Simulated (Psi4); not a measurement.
**CCl2 (dichloromethylene) at wB97X-V/def2-TZVPP**

Aim: the energy change on altering one bond length of CCl2 (dichloromethylene) at wB97X-V/def2-TZVPP, from 2 runs. 

Program for the calculation: Psi4 1.11.

## (1) Starting point

CCl2: 3 atoms, total charge 0, spin state singlet. SMILES: `Cl[C]Cl`. Geometry: relaxed at PBE0-D4/def2-TZVP.

Bond lengths: Cl1–C2 1.708 Å, C2–Cl3 1.708 Å. Angles: Cl1–C2–Cl3 109.5°.

## (2) A single-point energy at wB97X-V/def2-TZVPP

File input.dat:

```
memory 1600 mb

molecule geom {
  0 1
  Cl     1.236700    -0.329300     0.644300
  C     -0.231600    -0.585100    -0.189800
  Cl    -1.005100     0.914500    -0.454500
  symmetry c1
  no_reorient
  no_com
}

set puream true
set e_convergence 1e-09
set d_convergence 1e-08
set scf_type pk
set dft_radial_points 99
set dft_spherical_points 590

energy_value, wavefunction = energy('wb97x-v/def2-TZVPP', return_wfn=True)
print_variables()
```

Launch:

```sh
$ psi4 -i input.dat -o output.dat -n 1
```

output.dat (excerpt; [...] marks lines left out):

```text
[...]
  Running in c1 symmetry.
[...]
  Nuclear repulsion =  118.034069031944654
[...]
  Multiplicity = 1
[...]
  Nalpha       = 20
  Nbeta        = 20
[...]
    Number of basis functions: 115
[...]
   @RKS iter   1:  -958.26131742164762   -2.31971e-01   2.57370e-03 ADIIS/DIIS
[...]
   @RKS iter  12:  -958.28555179508419   -5.57066e-12   3.02000e-09 DIIS
[...]
    Orbital Energies [Eh]
    ---------------------
    Doubly Occupied:
       1A   -101.563805     2A   -101.563798     3A    -10.428504
       4A     -9.603940     5A     -9.603927     6A     -7.357456
       7A     -7.357449     8A     -7.352206     9A     -7.352199
      10A     -7.348589    11A     -7.348582    12A     -1.076006
      13A     -0.989879    14A     -0.729251    15A     -0.579604
      16A     -0.535392    17A     -0.531064    18A     -0.457175
      19A     -0.436587    20A     -0.364123
[...]
  @RKS Final Energy:  -958.28555179508419
   => Energetics <=
    Nuclear Repulsion Energy =            118.0340690319446537
    One-Electron Energy =               -1555.8414130318569732
    Two-Electron Energy =                 525.8169376203836691
    DFT Exchange-Correlation Energy =     -46.4605317785975771
    Empirical Dispersion Energy =           0.0000000000000000
    VV10 Nonlocal Energy =                  0.1653863630419557
    Total Energy =                       -958.2855517950841886
[...]
 Multipole Moments:
 ------------------------------------------------------------------------------------
     Multipole            Electronic (a.u.)      Nuclear  (a.u.)        Total (a.u.)
 ------------------------------------------------------------------------------------
 L = 1.  Multiply by 2.5417464519 to convert [e a0] to [Debye]
 Dipole X            :         -4.6458757            4.8142663            0.1683906
 Dipole Y            :        -11.7404362           12.1656789            0.4252426
 Dipole Z            :         -3.8073920            3.9453702            0.1379782
 Magnitude           :                                                    0.4777286
[...]
```

Wall time 34 s (1 thread of Intel Xeon Platinum 8375C at 2.90GHz (Ice Lake), shared host); peak memory 0.82 GiB.

## (3) The distorted shape at the same level

File ccl2.xyz:

```xyz
3
CCl2
Cl     1.352740    -0.554268     0.684010
C     -0.115560    -0.810068    -0.150090
Cl    -1.005100     0.914500    -0.454500
```

File run.py:

```python
import psi4

psi4.set_memory(1600000000)
psi4.set_num_threads(1)
psi4.core.set_output_file('run.log', False)

with open('ccl2.xyz') as f:
    atoms = ''.join(f.readlines()[2:])
geom = psi4.geometry('0 1\n' + atoms + 'symmetry c1\nno_reorient\nno_com')

options = {'basis': 'def2-TZVPP', 'puream': True, 'e_convergence': 1e-09, 'd_convergence': 1e-08, 'scf_type': 'pk', 'dft_radial_points': 99, 'dft_spherical_points': 590}
psi4.set_options(options)

E = psi4.energy('wb97x-v')
print(f'wb97x-v energy: {E:.10f} Eh')
for k, v in sorted(psi4.core.scalar_variables().items()):
    print(f'{k:45s} {v:18.10f}')
```

Launch:

```sh
$ python run.py
```

run.log (excerpt; [...] marks lines left out):

```text
[...]
  Running in c1 symmetry.
[...]
  Nuclear repulsion =  110.023871131901089
[...]
  Multiplicity = 1
[...]
  Nalpha       = 20
  Nbeta        = 20
[...]
    Number of basis functions: 115
[...]
   @RKS iter   1:  -958.23507169734501   -4.86967e-01   2.83940e-03 DIIS/ADIIS
[...]
   @RKS iter  13:  -958.26841875910941   -1.22782e-11   3.67484e-09 DIIS
[...]
    Orbital Energies [Eh]
    ---------------------
    Doubly Occupied:
       1A   -101.588379     2A   -101.534803     3A    -10.466845
       4A     -9.627830     5A     -9.572480     6A     -7.381109
       7A     -7.376323     8A     -7.372650     9A     -7.326608
      10A     -7.320107    11A     -7.317777    12A     -1.063832
      13A     -0.954841    14A     -0.737631    15A     -0.558687
      16A     -0.523898    17A     -0.523022    18A     -0.439690
      19A     -0.429780    20A     -0.384583
[...]
  @RKS Final Energy:  -958.26841875910941
   => Energetics <=
    Nuclear Repulsion Energy =            110.0238711319010889
    One-Electron Energy =               -1539.9843981911126320
    Two-Electron Energy =                 517.9217939613313320
    DFT Exchange-Correlation Energy =     -46.3955591562310730
    Empirical Dispersion Energy =           0.0000000000000000
    VV10 Nonlocal Energy =                  0.1658734950018314
    Total Energy =                       -958.2684187591094087
[...]
 Multipole Moments:
 ------------------------------------------------------------------------------------
     Multipole            Electronic (a.u.)      Nuclear  (a.u.)        Total (a.u.)
 ------------------------------------------------------------------------------------
 L = 1.  Multiply by 2.5417464519 to convert [e a0] to [Debye]
 Dipole X            :         -9.2746328            9.8577941            0.5831613
 Dipole Y            :         -2.4477509            2.3877370           -0.0600139
 Dipole Z            :         -5.3573114            5.6713138            0.3140024
 Magnitude           :                                                    0.6650385
[...]
```

On the terminal:

```text
wb97x-v energy: -958.2684187591 Eh
CURRENT ENERGY                                   -958.2684187591
CURRENT REFERENCE ENERGY                         -958.2684187591
DD SOLVATION ENERGY                                 0.0000000000
DFT FUNCTIONAL TOTAL ENERGY                      -958.2684187591
DFT TOTAL ENERGY                                 -958.2684187591
DFT VV10 ENERGY                                     0.1658734950
DFT XC ENERGY                                     -46.3955591562
GRID ELECTRONS ALPHA                               20.0000001169
GRID ELECTRONS BETA                                20.0000001169
GRID ELECTRONS TOTAL                               40.0000002339
NUCLEAR REPULSION ENERGY                          110.0238711319
ONE-ELECTRON ENERGY                             -1539.9843981911
PCM POLARIZATION ENERGY                             0.0000000000
PE ENERGY                                           0.0000000000
SCF ITERATION ENERGY                             -958.2684187591
SCF ITERATIONS                                     13.0000000000
SCF TOTAL ENERGY                                 -958.2684187591
TWO-ELECTRON ENERGY                               517.9217939613
XC GRID RADIAL POINTS                              99.0000000000
XC GRID SPHERICAL POINTS                          590.0000000000
XC GRID TOTAL POINTS                           163266.0000000000
```

It took 35 s on 1 thread of Intel Xeon Platinum 8375C at 2.90GHz (Ice Lake), shared host; peak memory 0.82 GiB.

## (4) Summary of results

At wB97X-V/def2-TZVPP:

| quantity | value |
| --- | --- |
| first shape: total energy | -958.28555 Eh |
| first shape: dipole moment | 1.21 D |
| first shape: HOMO energy | -9.91 eV |
| first shape: LUMO energy | -0.99 eV |
| first shape: HOMO–LUMO gap | 8.92 eV |
| distorted shape: total energy | -958.26842 Eh |
| distorted shape: dipole moment | 1.69 D |
| distorted shape: HOMO energy | -10.47 eV |
| distorted shape: LUMO energy | -1.55 eV |
| distorted shape: HOMO–LUMO gap | 8.91 eV |
| energy change with the C2–Cl3 bond stretched from 1.708 to 1.964 Å | 0.466 eV |

**Reading.** With the C2–Cl3 bond stretched from 1.708 to 1.964 Å the energy rises by 0.47 eV (10.8 kcal/mol). The first shape isn't relaxed at this level, so the change isn't measured from a minimum.
